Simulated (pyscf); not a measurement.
**Four-centre exchange: H₃C–B(CH₃)–CH₃ (SMILES CB(C)C) + HCl (SMILES Cl) -> CH₄ (SMILES C) + H₃C–B(CH₃)–Cl (SMILES CB(C)Cl)**

Gas phase, singlet surface, charge 0. Bonds broken: C1–B2, Cl14–H15. Bonds formed: C1–H15, B2–Cl14. Structures and frequencies: ωB97X-D3(BJ)/def2-SVP in PySCF.

Transition state (Å):

```xyz
15

C      1.0696     0.0759    -0.2116
B     -0.5856     0.5784    -0.1192
C     -1.5824    -0.5900    -0.5034
C     -0.8356     1.5774     1.0832
H      0.9387    -0.5414     0.6922
H      1.8634     0.8051     0.0091
H      1.3791    -0.6015    -1.0215
H     -1.2988    -1.1227    -1.4243
H     -2.6052    -0.2029    -0.6336
H     -1.6135    -1.3283     0.3182
H     -1.8332     2.0377     1.0071
H     -0.8049     1.0175     2.0354
H     -0.0901     2.3854     1.1437
Cl    -0.5145     1.8654    -1.9112
H      0.4358     0.9602    -1.1217
```

One imaginary mode, 996i cm⁻¹; descent along it reached the two sides named.

```csv
bond,change,reactant side (Å),saddle,product side
C1–B2,breaks,1.588,1.732,3.4
Cl14–H15,breaks,1.284,1.532,3.0
C1–H15,forms,2.8,1.418,1.099
B2–Cl14,forms,3.0,2.207,1.781
```

Electronic energies relative to the separated reactants (kcal/mol):

| level | barrier | reaction energy | reverse barrier |
|---|---|---|---|
| ωB97X-D3(BJ)/def2-TZVP | 17.9 | -26.2 | 44.1 |
| PBE/def2-TZVP | 12.6 | -26.1 | 38.7 |
| r²SCAN/def2-TZVP | 13.3 | -26.7 | 40.0 |
| B3LYP-D3(BJ)/def2-TZVP | 18.0 | -26.2 | 44.3 |
| PBE0-D3(BJ)/def2-TZVP | 13.3 | -25.8 | 39.1 |
| M06-2X/def2-TZVP | 17.0 | -26.3 | 43.4 |
| ωB97M-D3(BJ)/def2-TZVP | 18.1 | -25.4 | 43.5 |
| HF/def2-TZVP | 39.7 | -26.5 | 66.3 |

With ωB97M-D3(BJ)/def2-TZVP energies and thermal terms (ideal gas, 1 atm, RRHO with modes under 100 cm⁻¹ raised to 100, among them a soft imaginary one of 29i cm⁻¹ left in B(CH₃)₃, rotational symmetry number 12 for CH₄ and 1 for all others, B(CH₃)₃ included, one conformer, R ln 2 for chiral ones without a mode under 150 cm⁻¹), in kcal/mol:

```tsv
T (K)	ΔH‡	ΔG‡	ΔH	ΔG
298	18.2	30.1	-23.7	-23.1
600	17.9	42.3	-24.4	-22.1
900	18.2	54.4	-25.0	-20.9
1200	18.5	66.5	-25.5	-19.4
```

One saddle was located; it need not be the lowest between these sides.
